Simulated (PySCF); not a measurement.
# Core binding energy against partial charge

Species: C4H12N (charge +1).
SMILES with atom numbers: `[CH3:1][CH2:2][CH2:3][NH2+:4][CH3:5]`

Binding energies: delta-SCF UKS SCAN, pcX-2 on the ionised atom, pcseg-1 elsewhere, spin-free X2C in PySCF. Charges: PBE0/pcSseg-1 ground-state density, for the ionised atom.

| atom | environment | C 1s (eV) | Mulliken (e) | IAO (e) | Hirshfeld (e) | ESP (e) |
| --- | --- | --- | --- | --- | --- | --- |
| C1 | methyl carbon | 294.51 | -0.266 | -0.420 | -0.097 | -0.278 |
| C2 | chain CH2 carbon | 295.41 | -0.323 | -0.267 | -0.058 | +0.092 |
| C3 | sp3 carbon bound to nitrogen | 297.22 | -0.098 | -0.164 | +0.018 | -0.014 |
| C5 | N-methyl carbon | 297.56 | -0.141 | -0.330 | -0.012 | -0.165 |

Q: Give the correlation coefficient and slope of binding energy on charge for each scheme.

A: Hirshfeld: r = 0.94, slope 27.1 eV per e; Mulliken: r = 0.85, slope 11.8 eV per e; IAO: r = 0.59, slope 7.9 eV per e; ESP: r = 0.21, slope 1.9 eV per e. Hirshfeld charges have the highest r, on only 4 points.

Q: The point-charge model writes a binding energy as kq + V + constant, with V the potential of the other atoms' charges at the site. What does it give with the Mulliken charges?

A: V = Σ 14.40 eV Å × q/r over all other atoms: +7.65 eV at C1, +8.00 eV at C2, +6.53 eV at C3, +9.13 eV at C5. Fitting binding energy − V to q gives k = 13.8 eV per e and leaves an rms residual of 0.76 eV, against 0.66 eV for the fit on q alone. The model has no term for differences in relaxation between sites.

The species carries charge +1, so core ionisation leaves charge +2. The structure is a single GFN2-xTB conformer in the gas phase; no vibrational or solvent corrections.

The values belong to the conformer `[CH3:1][CH2:2][CH2:3][NH2+:4][CH3:5]`: C1–C2–C3–N4 180°, C2–C3–N4–C5 180°.

Timing: of two timed runs behind this (inputs of 17 atoms), the shorter needed 13 s of wall time and the longer 58 s, on one thread of Arm Neoverse V1 or Arm Neoverse V2. For example: PBE0/pcSseg-1 NMR shielding, 13 s. The hosts were shared, so the times are rough.
